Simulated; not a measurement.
Input (wB97X-V/def2-TZVPD):

Input:
```yaml
crystal:
  periodic: [false, false, false]
  atoms:
    - {symbol: C, position_ang: [0.04331652, 0.08857560, -0.05016834]}
    - {symbol: O, position_ang: [0.28420037, 1.16326135, -0.56413326]}
    - {symbol: O, position_ang: [-1.17571396, -0.20940703, 0.47575220]}
    - {symbol: H, position_ang: [-1.73368907, 0.57233750, 0.34585940]}
    - {symbol: C, position_ang: [0.98613656, -0.99360220, 0.07293969]}
    - {symbol: H, position_ang: [0.70810696, -1.92539382, 0.54158403]}
    - {symbol: H, position_ang: [1.98097231, -0.84761866, -0.31702305]}
basis:
  gaussian:
    orbitals: def2-TZVPD
hamiltonian:
  xc: {name: wB97X-V}
magnetization: {spin_polarized: true, initial_magnetization: 1}
output: {forces: true}
```

Output:

```
Functional definition: wB97X-V
integrals: 0.10 GiB planned
869 factors; their error is unknown
integrals: 0.13 GiB planned
306 factors; integrals over basis functions are off by at most 2.2e-5 eV
mean field: 1.30 GiB planned
mean field evaluation 1: about -6211.7490 eV, gradient 3.7e1 eV
mean field evaluation 2: about -6211.4497 eV, gradient 4.0e1 eV
mean field evaluation 4: about -6216.2682 eV, gradient 2.4e0 eV
mean field evaluation 8: about -6216.3010 eV, gradient 9.7e-2 eV
mean field evaluation 16: about -6216.2968 eV, gradient 5.5e-3 eV
mean field -6216.29681499 eV, -228.4446943935 hartree, gradient 3.0e-5 eV, S^2 0.759113; 0 other end points of the search recorded, 0 dependent functions left out
the calculation of the forces begins
reference -6216.29681279 eV, -228.4446943128 hartree; 16, 15 occupied and 165, 166 virtual orbitals, 869 factors
Total energy: -6216.29681279 eV, -228.4446943128 hartree
Atom 0 at     0.043317     0.088576    -0.050168 Å, force    -0.191612     0.172640    -0.005929 eV/Å
Atom 1 at     0.284200     1.163261    -0.564133 Å, force    -0.044575    -0.125750     0.065593 eV/Å
Atom 2 at    -1.175714    -0.209407     0.475752 Å, force     0.082331     0.080789    -0.060007 eV/Å
Atom 3 at    -1.733689     0.572338     0.345859 Å, force     0.047368    -0.034186    -0.001962 eV/Å
Atom 4 at     0.986137    -0.993602     0.072940 Å, force     0.062685    -0.048610    -0.001236 eV/Å
Atom 5 at     0.708107    -1.925394     0.541584 Å, force    -0.048093    -0.074076     0.045905 eV/Å
Atom 6 at     1.980972    -0.847619    -0.317023 Å, force     0.091895     0.029194    -0.042363 eV/Å
Dipole moment:    -0.036053    -0.349926     0.153249 e Å
```

It need not be the lowest isomer of its formula.
